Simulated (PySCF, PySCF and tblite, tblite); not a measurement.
# C₄H₅NO: telling isomers apart by computed NMR

Can the signals of one isomer of C₄H₅NO be assigned among several candidates?

Programs: PySCF 2.14.0 with density-fitted response routines of our own, and tblite 0.8.0. All values are computed, except where a source is named. Atoms count from 0 throughout.

## 1. The molecule as given

11 atoms, charge 0, multiplicity 1; geometry from: MMFF94s geometry. This is the first candidate.

Bonds of the start (Å): C0–H6 1.10, C0–H7 1.10, C0–H8 1.09, C0–O1 1.41, C2–C3 1.35, C2–H9 1.08, C3–C4 1.41, C3–H10 1.08, C4–N5 1.16, O1–C2 1.37.

## 2. GFN2-xTB relaxation, isomer A, conformer 1

The job: settings as JSON, then the geometry in Å.

```
{"job": {"xc": "GFN2-xTB", "basis": "xTB", "kind": "relax"}, "charge": 0, "multiplicity": 1}
C     -1.324000    -0.354600     0.689000
O     -0.398800    -1.312000     0.223300
C      0.769600    -0.918400    -0.365400
C      1.273800     0.297300    -0.671200
C      0.693300     1.553300    -0.389700
N      0.225100     2.595900    -0.188000
H     -2.173900    -0.887300     1.131300
H     -0.890200     0.286300     1.472400
H     -1.717300     0.237800    -0.141900
H      1.310900    -1.814200    -0.626000
H      2.237000     0.318500    -1.159900
```

Started as:

```
$ OMP_NUM_THREADS=1 python ens_run.py task.json out
```

One launch serves the whole session.

Output:

```text
step      E/eV     max force
  0    -490.55427    1.481
  1    -490.54492    3.851
  2    -490.59009    0.554
  3    -490.59876    0.330
  4    -490.60611    0.200
  5    -490.61274    0.229
  6    -490.61474    0.161
  7    -490.61677    0.119
  8    -490.61796    0.088
  9    -490.61872    0.093
 10    -490.61954    0.081
 11    -490.62018    0.061
 12    -490.62072    0.060
 13    -490.62135    0.093
 14    -490.62223    0.122
 15    -490.62317    0.110
 16    -490.62378    0.060
 17    -490.62408    0.039
 18    -490.62408    0.039
 19    -490.62418    0.038
 20    -490.62447    0.056
 21    -490.62446    0.147
 22    -490.62457    0.033
 23    -490.62465    0.037
 24    -490.62473    0.056
 25    -490.62479    0.041
 26    -490.62484    0.019
 27    -490.62487    0.025
 28    -490.62491    0.033
 29    -490.62495    0.025
 30    -490.62499    0.022
 31    -490.62502    0.017
 32    -490.62504    0.015
 33    -490.62506    0.013
 34    -490.62507    0.011
 35    -490.62508    0.009
 36    -490.62508    0.006
 37    -490.62509    0.005
 38    -490.62509    0.006
 39    -490.62509    0.008
 40    -490.62509    0.007
 41    -490.62510    0.005
 42    -490.62510    0.004
 43    -490.62510    0.004
```

The energy fell by 0.071 eV, and the atoms moved 0.06 Å (root mean square).

GFN2-xTB relaxation, isomer A, conformer 2:

The job: settings as JSON, then the geometry in Å.

```
{"job": {"xc": "GFN2-xTB", "basis": "xTB", "kind": "relax"}, "charge": 0, "multiplicity": 1}
C     -1.874200    -0.160200     0.223000
O     -0.658700     0.416300    -0.230000
C      0.394300    -0.481000    -0.183100
C      1.668000    -0.101300    -0.268700
C      2.090100     1.241500    -0.358200
N      2.476400     2.332000    -0.452000
H     -2.645300     0.629200     0.203700
H     -2.195300    -0.957900    -0.442300
H     -1.786100    -0.531700     1.251500
H      0.092500    -1.519800    -0.110500
H      2.443700    -0.864400    -0.241100
```

Output:

```text
step      E/eV     max force
  0    -490.41335    1.694
  1    -490.39225    4.924
  2    -490.45850    0.869
  3    -490.46838    0.664
  4    -490.47412    0.182
  5    -490.47702    0.157
  6    -490.47984    0.165
  7    -490.48122    0.111
  8    -490.48252    0.108
  9    -490.48408    0.158
 10    -490.48609    0.209
 11    -490.48824    0.180
 12    -490.49016    0.104
 13    -490.49171    0.111
 14    -490.49309    0.147
 15    -490.49455    0.157
 16    -490.49579    0.105
 17    -490.49653    0.072
 18    -490.49703    0.070
 19    -490.49747    0.067
 20    -490.49792    0.067
 21    -490.49837    0.072
 22    -490.49882    0.060
 23    -490.49937    0.072
 24    -490.50008    0.071
 25    -490.50077    0.065
 26    -490.50116    0.046
 27    -490.50135    0.029
 28    -490.50135    0.029
 29    -490.50141    0.023
 30    -490.50152    0.091
 31    -490.50150    0.125
 32    -490.50157    0.017
 33    -490.50159    0.014
 34    -490.50162    0.026
 35    -490.50165    0.020
 36    -490.50167    0.012
 37    -490.50168    0.012
 38    -490.50169    0.017
 39    -490.50171    0.014
 40    -490.50172    0.012
 41    -490.50173    0.012
 42    -490.50175    0.015
 43    -490.50177    0.017
 44    -490.50180    0.014
 45    -490.50182    0.012
 46    -490.50183    0.009
 47    -490.50184    0.009
 48    -490.50185    0.010
 49    -490.50186    0.013
 50    -490.50188    0.015
 51    -490.50190    0.017
 52    -490.50192    0.018
 53    -490.50196    0.020
 54    -490.50200    0.021
 55    -490.50204    0.018
 56    -490.50207    0.013
 57    -490.50208    0.010
 58    -490.50209    0.011
 59    -490.50211    0.011
 60    -490.50212    0.010
 61    -490.50213    0.010
 62    -490.50214    0.009
 63    -490.50215    0.017
 64    -490.50218    0.025
 65    -490.50222    0.029
 66    -490.50228    0.028
 67    -490.50234    0.023
 68    -490.50241    0.024
 69    -490.50248    0.030
 70    -490.50258    0.033
 71    -490.50267    0.024
 72    -490.50272    0.017
 73    -490.50276    0.016
 74    -490.50278    0.019
 75    -490.50280    0.027
 76    -490.50283    0.015
 77    -490.50284    0.009
 78    -490.50285    0.009
 79    -490.50286    0.009
 80    -490.50287    0.009
 81    -490.50287    0.007
 82    -490.50288    0.006
 83    -490.50288    0.006
 84    -490.50289    0.007
 85    -490.50289    0.006
 86    -490.50289    0.002
```

Relaxing gained 0.090 eV and moved the atoms by 0.15 Å on average (rms).

## 3. Shieldings, isomer A, conformer 1: KT2/pcSseg-1 in dichloromethane

The job: settings as JSON, then the geometry in Å.

```
{"job": {"xc": "KT2", "basis": "pcSseg-1", "solvent": "dichloromethane", "kind": "nmr", "pop": true}, "charge": 0, "multiplicity": 1}
C     -1.295991    -0.331271     0.671567
O     -0.389850    -1.322318     0.231457
C      0.744271    -0.947691    -0.359935
C      1.225759     0.273972    -0.638144
C      0.631992     1.515116    -0.365253
N      0.201911     2.563067    -0.171531
H     -2.132959    -0.868652     1.113786
H     -0.837270     0.318897     1.420520
H     -1.648929     0.279969    -0.162612
H      1.321676    -1.822770    -0.633893
H      2.184814     0.344352    -1.131926
```

Output:

```text
coarse grid: 9592 points
cycle   1  E = -289.9449509675  dE =  7.938e-01  |g| = 6.517e-01  |ddm| = 3.065e+00
cycle   2  E = -289.6525906512  dE =  2.924e-01  |g| = 1.334e+00  |ddm| = 1.755e+00
cycle   3  E = -290.0109612609  dE = -3.584e-01  |g| = 2.827e-01  |ddm| = 1.314e+00
cycle   4  E = -290.0294112292  dE = -1.845e-02  |g| = 9.258e-02  |ddm| = 2.607e-01
cycle   5  E = -290.0311673863  dE = -1.756e-03  |g| = 3.067e-02  |ddm| = 7.800e-02
cycle   6  E = -290.0313276144  dE = -1.602e-04  |g| = 1.310e-02  |ddm| = 3.018e-02
cycle   7  E = -290.0313625057  dE = -3.489e-05  |g| = 5.260e-03  |ddm| = 1.436e-02
cycle   8  E = -290.0313695911  dE = -7.085e-06  |g| = 7.749e-04  |ddm| = 4.834e-03
final grid: 93896 points
cycle   9  E = -290.0608036297  dE = -2.115e-04  |g| = 1.194e-02  |ddm| = 5.275e-02
cycle  10  E = -290.0607952035  dE =  8.426e-06  |g| = 1.331e-02  |ddm| = 2.372e-02
cycle  11  E = -290.0608350284  dE = -3.982e-05  |g| = 3.364e-03  |ddm| = 1.349e-02
cycle  12  E = -290.0608374144  dE = -2.386e-06  |g| = 5.644e-04  |ddm| = 2.987e-03
cycle  13  E = -290.0608374745  dE = -6.012e-08  |g| = 2.445e-04  |ddm| = 5.439e-04
cycle  14  E = -290.0608374870  dE = -1.246e-08  |g| = 9.447e-05  |ddm| = 2.222e-04
cycle  15  E = -290.0608374886  dE = -1.624e-09  |g| = 4.509e-05  |ddm| = 8.607e-05
cycle  16  E = -290.0608374890  dE = -4.160e-10  |g| = 1.309e-05  |ddm| = 3.988e-05
converged SCF energy = -290.0608374890

GIAO shielding tensors (ppm)
atom      isotropic    diamagn.    paramagn.     s11        s22        s33       span
  0 C      125.516     250.454    -124.938     96.667    106.664    173.218     76.550
  1 O      162.108     395.757    -233.649      3.127    182.206    300.991    297.863
  2 C       23.168     249.719    -226.551    -79.030     42.315    106.218    185.248
  3 C      120.368     259.261    -138.892     53.948    142.837    164.319    110.371
  4 C       68.356     259.808    -191.452    -39.916    -34.158    279.143    319.059
  5 N      -11.504     344.144    -355.648   -164.603   -102.793    232.884    397.487
  6 H       27.175      28.924      -1.749     23.807     25.884     31.833      8.026
  7 H       26.899      32.045      -5.146     23.295     26.466     30.935      7.640
  8 H       26.894      32.044      -5.150     23.283     26.472     30.926      7.643
  9 H       24.734      28.717      -3.983     21.750     25.543     26.911      5.161
 10 H       26.951      28.289      -1.338     23.407     27.832     29.615      6.208
```

Wall time 15 s (1 thread of Arm Neoverse N1, shared host).

This run: HOMO -6.16 eV, LUMO -1.78 eV; dipole 4.22 D.

## 4. Single-point energy, isomer A, conformer 1: B3LYP/def2-SVP in dichloromethane

The job, as its differences from that of step 3:

```diff
@@ -1,2 +1,2 @@
-{"job": {"xc": "KT2", "basis": "pcSseg-1", "solvent": "dichloromethane", "kind": "nmr", "pop": true}, "charge": 0, "multiplicity": 1}
+{"job": {"xc": "B3LYP", "basis": "def2-SVP", "solvent": "dichloromethane", "kind": "sp"}, "charge": 0, "multiplicity": 1}
 C     -1.295991    -0.331271     0.671567
```

Output:

```text
coarse grid: 9592 points
cycle   1  E = -285.0270533601  dE =  8.226e-01  |g| = 5.871e-01  |ddm| = 3.635e+00
cycle   2  E = -284.8636362899  dE =  1.634e-01  |g| = 1.056e+00  |ddm| = 1.251e+00
cycle   3  E = -285.0919036309  dE = -2.283e-01  |g| = 1.649e-01  |ddm| = 8.454e-01
cycle   4  E = -285.0977075081  dE = -5.804e-03  |g| = 6.255e-02  |ddm| = 1.633e-01
cycle   5  E = -285.0985046723  dE = -7.972e-04  |g| = 1.459e-02  |ddm| = 4.926e-02
cycle   6  E = -285.0985456831  dE = -4.101e-05  |g| = 5.823e-03  |ddm| = 1.570e-02
cycle   7  E = -285.0985525648  dE = -6.882e-06  |g| = 1.754e-03  |ddm| = 6.092e-03
final grid: 93896 points
cycle   8  E = -285.1543559448  dE = -2.840e-05  |g| = 5.906e-03  |ddm| = 3.016e-02
cycle   9  E = -285.1543428110  dE =  1.313e-05  |g| = 9.911e-03  |ddm| = 1.283e-02
cycle  10  E = -285.1543635525  dE = -2.074e-05  |g| = 1.005e-03  |ddm| = 8.385e-03
cycle  11  E = -285.1543637914  dE = -2.389e-07  |g| = 1.234e-04  |ddm| = 1.052e-03
cycle  12  E = -285.1543637946  dE = -3.156e-09  |g| = 4.978e-05  |ddm| = 1.670e-04
cycle  13  E = -285.1543637952  dE = -5.674e-10  |g| = 1.543e-05  |ddm| = 5.468e-05
converged SCF energy = -285.1543637952
```

Run time: 5.7 s. Hardware: 1 thread of Arm Neoverse N1, shared host.

This run: HOMO -6.89 eV, LUMO -0.90 eV; dipole 4.02 D.

## 5. Shieldings, isomer A, conformer 2: KT2/pcSseg-1 in dichloromethane

The job: settings as JSON, then the geometry in Å.

```
{"job": {"xc": "KT2", "basis": "pcSseg-1", "solvent": "dichloromethane", "kind": "nmr", "pop": false}, "charge": 0, "multiplicity": 1}
C     -1.891503    -0.151040     0.208376
O     -0.606936     0.390197    -0.001049
C      0.408047    -0.482398    -0.070910
C      1.678800    -0.105464    -0.270765
C      2.070341     1.233932    -0.425975
N      2.419145     2.319313    -0.556689
H     -2.576515     0.693807     0.233742
H     -2.175383    -0.825298    -0.605801
H     -1.944551    -0.690968     1.159045
H      0.161096    -1.534697     0.042401
H      2.462884    -0.844715    -0.320106
```

Output:

```text
coarse grid: 9592 points
cycle   1  E = -289.9419504095  dE =  7.824e-01  |g| = 6.589e-01  |ddm| = 3.063e+00
cycle   2  E = -289.6475449194  dE =  2.944e-01  |g| = 1.342e+00  |ddm| = 1.836e+00
cycle   3  E = -290.0114221536  dE = -3.639e-01  |g| = 2.758e-01  |ddm| = 1.371e+00
cycle   4  E = -290.0287800535  dE = -1.736e-02  |g| = 9.410e-02  |ddm| = 2.599e-01
cycle   5  E = -290.0306326861  dE = -1.853e-03  |g| = 3.146e-02  |ddm| = 7.890e-02
cycle   6  E = -290.0308078408  dE = -1.752e-04  |g| = 1.233e-02  |ddm| = 2.912e-02
cycle   7  E = -290.0308384112  dE = -3.057e-05  |g| = 5.243e-03  |ddm| = 1.424e-02
cycle   8  E = -290.0308454131  dE = -7.002e-06  |g| = 8.734e-04  |ddm| = 5.124e-03
final grid: 93896 points
cycle   9  E = -290.0605598658  dE = -2.078e-04  |g| = 1.216e-02  |ddm| = 5.110e-02
cycle  10  E = -290.0605482695  dE =  1.160e-05  |g| = 1.415e-02  |ddm| = 2.541e-02
cycle  11  E = -290.0605891579  dE = -4.089e-05  |g| = 4.972e-03  |ddm| = 1.565e-02
cycle  12  E = -290.0605945551  dE = -5.397e-06  |g| = 7.031e-04  |ddm| = 3.813e-03
cycle  13  E = -290.0605946192  dE = -6.410e-08  |g| = 4.971e-04  |ddm| = 8.613e-04
cycle  14  E = -290.0605946685  dE = -4.930e-08  |g| = 1.187e-04  |ddm| = 4.217e-04
cycle  15  E = -290.0605946713  dE = -2.830e-09  |g| = 4.424e-05  |ddm| = 1.163e-04
cycle  16  E = -290.0605946718  dE = -4.969e-10  |g| = 1.145e-05  |ddm| = 4.521e-05
converged SCF energy = -290.0605946718

GIAO shielding tensors (ppm)
atom      isotropic    diamagn.    paramagn.     s11        s22        s33       span
  0 C      123.590     245.558    -121.968     89.559     95.705    185.506     95.947
  1 O      181.609     399.305    -217.697     25.808    225.318    293.699    267.891
  2 C       18.690     254.091    -235.401    -72.370     33.162     95.278    167.649
  3 C      117.681     258.210    -140.529     48.364    146.767    157.911    109.547
  4 C       71.757     258.534    -186.777    -34.771    -31.470    281.512    316.283
  5 N      -15.118     344.089    -359.207   -164.708   -107.345    226.699    391.407
  6 H       27.264      28.472      -1.208     23.806     25.441     32.544      8.739
  7 H       27.402      28.630      -1.228     24.117     25.231     32.858      8.741
  8 H       27.398      28.770      -1.371     24.115     25.226     32.854      8.740
  9 H       24.646      31.331      -6.685     23.051     23.687     27.199      4.148
 10 H       27.152      28.143      -0.991     23.714     28.035     29.706      5.992
```

It took 12 s on 1 thread of Arm Neoverse N1, shared host.

This run: HOMO -6.08 eV, LUMO -1.88 eV; dipole 7.67 D.

## 6. Single-point energy, isomer A, conformer 2: B3LYP/def2-SVP in dichloromethane

The job, as its differences from that of step 5:

```diff
@@ -1,2 +1,2 @@
-{"job": {"xc": "KT2", "basis": "pcSseg-1", "solvent": "dichloromethane", "kind": "nmr", "pop": false}, "charge": 0, "multiplicity": 1}
+{"job": {"xc": "B3LYP", "basis": "def2-SVP", "solvent": "dichloromethane", "kind": "sp"}, "charge": 0, "multiplicity": 1}
 C     -1.891503    -0.151040     0.208376
```

Output:

```text
coarse grid: 9592 points
cycle   1  E = -285.0288341485  dE =  8.077e-01  |g| = 5.883e-01  |ddm| = 3.642e+00
cycle   2  E = -284.8743177449  dE =  1.545e-01  |g| = 1.040e+00  |ddm| = 1.465e+00
cycle   3  E = -285.0948988301  dE = -2.206e-01  |g| = 1.616e-01  |ddm| = 9.544e-01
cycle   4  E = -285.1003966497  dE = -5.498e-03  |g| = 6.322e-02  |ddm| = 1.625e-01
cycle   5  E = -285.1012200954  dE = -8.234e-04  |g| = 1.500e-02  |ddm| = 5.059e-02
cycle   6  E = -285.1012647064  dE = -4.461e-05  |g| = 5.314e-03  |ddm| = 1.606e-02
cycle   7  E = -285.1012704268  dE = -5.720e-06  |g| = 1.701e-03  |ddm| = 6.162e-03
final grid: 93896 points
cycle   8  E = -285.1575542204  dE = -2.420e-05  |g| = 5.837e-03  |ddm| = 2.715e-02
cycle   9  E = -285.1575422643  dE =  1.196e-05  |g| = 9.612e-03  |ddm| = 1.345e-02
cycle  10  E = -285.1575616035  dE = -1.934e-05  |g| = 1.041e-03  |ddm| = 9.191e-03
cycle  11  E = -285.1575618654  dE = -2.619e-07  |g| = 9.910e-05  |ddm| = 1.161e-03
cycle  12  E = -285.1575618674  dE = -1.989e-09  |g| = 4.771e-05  |ddm| = 1.489e-04
cycle  13  E = -285.1575618680  dE = -5.615e-10  |g| = 1.043e-05  |ddm| = 5.342e-05
converged SCF energy = -285.1575618680
```

It took 5 s on 1 thread of Arm Neoverse N1, shared host.

Key values: HOMO -6.81 eV, LUMO -0.99 eV; dipole 7.46 D.

## 7. Couplings, isomer A, conformer 1: B3LYP/6-31G*+pcJ-1

The job: settings as JSON, then the geometry in Å.

```
{"job": {"xc": "B3LYP", "basis": {"default": "6-31G*", "H": "pcJ-1"}, "nuclei": ["H", "F", "P", "Si", "B"], "kind": "j"}, "charge": 0, "multiplicity": 1}
C     -1.295991    -0.331271     0.671567
O     -0.389850    -1.322318     0.231457
C      0.744271    -0.947691    -0.359935
C      1.225759     0.273972    -0.638144
C      0.631992     1.515116    -0.365253
N      0.201911     2.563067    -0.171531
H     -2.132959    -0.868652     1.113786
H     -0.837270     0.318897     1.420520
H     -1.648929     0.279969    -0.162612
H      1.321676    -1.822770    -0.633893
H      2.184814     0.344352    -1.131926
```

Output:

```text
coarse grid: 9592 points
cycle   1  E = -285.3247781743  dE =  8.885e-01  |g| = 6.126e-01  |ddm| = 3.303e+00
cycle   2  E = -285.0977829372  dE =  2.270e-01  |g| = 1.188e+00  |ddm| = 1.658e+00
cycle   3  E = -285.3969078751  dE = -2.991e-01  |g| = 2.122e-01  |ddm| = 1.208e+00
cycle   4  E = -285.4065017164  dE = -9.594e-03  |g| = 7.396e-02  |ddm| = 2.095e-01
cycle   5  E = -285.4075713635  dE = -1.070e-03  |g| = 1.943e-02  |ddm| = 6.677e-02
cycle   6  E = -285.4076465662  dE = -7.520e-05  |g| = 6.926e-03  |ddm| = 1.990e-02
cycle   7  E = -285.4076562909  dE = -9.725e-06  |g| = 2.536e-03  |ddm| = 7.754e-03
final grid: 93896 points
cycle   8  E = -285.3591944440  dE = -2.333e-05  |g| = 7.404e-03  |ddm| = 2.312e-02
cycle   9  E = -285.3591661938  dE =  2.825e-05  |g| = 1.328e-02  |ddm| = 1.844e-02
cycle  10  E = -285.3592073078  dE = -4.111e-05  |g| = 1.581e-03  |ddm| = 1.226e-02
cycle  11  E = -285.3592079167  dE = -6.089e-07  |g| = 2.574e-04  |ddm| = 1.531e-03
cycle  12  E = -285.3592079240  dE = -7.286e-09  |g| = 2.006e-04  |ddm| = 3.715e-04
cycle  13  E = -285.3592079319  dE = -7.948e-09  |g| = 5.493e-05  |ddm| = 1.859e-04
cycle  14  E = -285.3592079326  dE = -6.950e-10  |g| = 1.361e-05  |ddm| = 5.132e-05
converged SCF energy = -285.3592079326

Indirect spin-spin couplings (Hz)
  i      j    bonds     total        FC       PSO       DSO        SD
  6 H    7 H    2    -12.664   -12.081     1.972    -2.555         -
  6 H    8 H    2    -12.672   -12.090     1.972    -2.554         -
  6 H    9 H    4     -0.846    -0.205     1.444    -2.085         -
  6 H   10 H    5     -1.097    -0.481     1.178    -1.794         -
  7 H    8 H    2    -12.084   -11.667     1.774    -2.191         -
  7 H    9 H    4     -1.462    -0.757     1.282    -1.987         -
  7 H   10 H    5     -1.036    -0.564     0.876    -1.348         -
  8 H    9 H    4     -1.463    -0.757     1.282    -1.988         -
  8 H   10 H    5     -1.036    -0.565     0.877    -1.348         -
  9 H   10 H    3      9.386     9.535     0.125    -0.274         -
```

Run time: 13 s. Hardware: 1 thread of Arm Neoverse N1, shared host.

In short: HOMO -6.80 eV, LUMO -0.80 eV; dipole 3.24 D.

[end of part 1 of 4]
